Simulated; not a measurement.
`N#CC1C=CCC1` + H₂ → `C1=CCCC1` + `C#N` at 500 K and 1 bar (hydrogenolysis of a C–C bond).

Program: an electronic-structure code. Geometries: PBE0-D4/def2-TZVP. ΔE: electronic, gas phase. CCSD(T)/CBS is the MP2 limit (def2-TZVPP, def2-QZVPP) plus CCSD(T) − MP2 in def2-TZVPP, frozen cores. This one scheme is used for every species.

```json
{"species": "`N#CC1C=CCC1`", "CCSD(T)/CBS energy (Eh)": "-287.19836", "H − E (kJ/mol)": "351.0", "S (J/(mol·K))": "398.1"}
{"species": "H₂", "CCSD(T)/CBS energy (Eh)": "-1.17544", "H − E (kJ/mol)": "41.0", "S (J/(mol·K))": "145.5"}
{"species": "`C1=CCCC1`", "CCSD(T)/CBS energy (Eh)": "-195.06189", "H − E (kJ/mol)": "343.9", "S (J/(mol·K))": "344.5"}
{"species": "`C#N`", "CCSD(T)/CBS energy (Eh)": "-93.32098", "H − E (kJ/mol)": "60.1", "S (J/(mol·K))": "220.8"}
```

H − E and S are ideal-gas, rigid-rotor, harmonic terms from PBE0-D4/def2-TZVP, for one conformer and one mirror image of each species. For small species the MP2-based limit differs from directly extrapolated CCSD(T) by up to some mEh (0.8 for H₂); such offsets cancel only in part. 1 Eh = 2625.50 kJ/mol, R = 8.31446 J/(mol·K).

Task: By hand: ΔE, ΔH, ΔS and ΔG.

Result: ΔE = (-195.06189) + (-93.32098) − (-287.19836) − (-1.17544) = -0.00907 Eh = -23.8 kJ/mol. Δ(H − E) = 343.9 + 60.1 − 351.0 − 41.0 = 12.0, so ΔH = -11.8 kJ/mol. ΔS = 344.5 + 220.8 − 398.1 − 145.5 = 21.7 J/(mol·K). ΔG = -11.8 − 500 × (21.7)/1000 = -22.6 kJ/mol.

Task: By hand: the equilibrium constant, and the temperature at which ΔG would vanish if ΔH and ΔS stayed fixed.

Result: log₁₀ K = −ΔG/(RT ln 10) = 2.4. ΔH and −TΔS have one sign here, so there is no such temperature.

TΔS isn't small against ΔH here. A doubt of 5 kJ/mol in ΔE shifts log₁₀ K by 0.5 here. Other conformers and mirror images would add mixing entropy, several J/(mol·K) or more a flexible species. These are equilibria of isolated gas molecules and say nothing of rates. Largest T1 diagnostic: 0.014 (customary marks: 0.02 for closed shells, 0.045 for open ones).

Wall-clock times of runs on species here (2 to 14 atoms): PBE0-D4/def2-TZVPP single point (4 runs), 0.05 to 4.1 s each on 2 to 4 threads, plus one NVIDIA H100 GPU for one of the runs; PBE0-D4/def2-TZVP vibrational analysis (4 runs), 0.15 s to 2.7 min each on 2 to 4 threads, plus one NVIDIA H100 GPU for one of the runs. They ran on AMD EPYC 7R13 or Arm Neoverse V1 (where recorded). Some hosts and some GPUs were shared, so the times are rough. The program was a development build.
